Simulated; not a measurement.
C₃H₇NO (`COCC=N`), relaxed with RKS PBE-D4/def2-SVP from a rough embedded geometry. The force threshold is 0.03 eV/Å; the program also tests the step.

Total charge 0; spin multiplicity 1.

Start:

```xyz
12

C    -0.306    0.925   -1.316
O    -0.707   -0.348   -1.018
C    -0.579   -0.654    0.362
C     0.812   -0.978    0.786
N     1.500   -0.177    1.612
H    -0.476    1.183   -2.348
H     0.734    1.110   -1.061
H    -0.944    1.667   -0.699
H    -1.106    0.086    0.965
H    -1.147   -1.628    0.496
H     1.353   -1.754    0.265
H     0.865    0.569    1.956
```

Question: By how much does the energy fall, and how many steps does the optimiser take? (Estimate.)

Answer: The calculation gave: 39.83 kJ/mol, in 14 steps, 1 of them rejected.

Question: Which bonds change most? (Estimate.)

Answer: the program gave: C4–N5 from 1.341 to 1.278 Å; C1–O2 from 1.368 to 1.413 Å; C1–H8 from 1.157 to 1.118 Å; C4–H11 from 1.079 to 1.115 Å.

Question: Give the relaxed structure. (An estimate is asked.)

Answer: the program gave:
```xyz
12

C    -0.342    0.909   -1.399
O    -0.799   -0.364   -0.992
C    -0.598   -0.608    0.381
C     0.864   -0.785    0.755
N     1.470   -0.367    1.800
H    -0.540    1.001   -2.484
H     0.751    1.050   -1.224
H    -0.879    1.733   -0.867
H    -1.052    0.190    1.024
H    -1.131   -1.560    0.605
H     1.448   -1.381    0.014
H     0.808    0.182    2.386
```
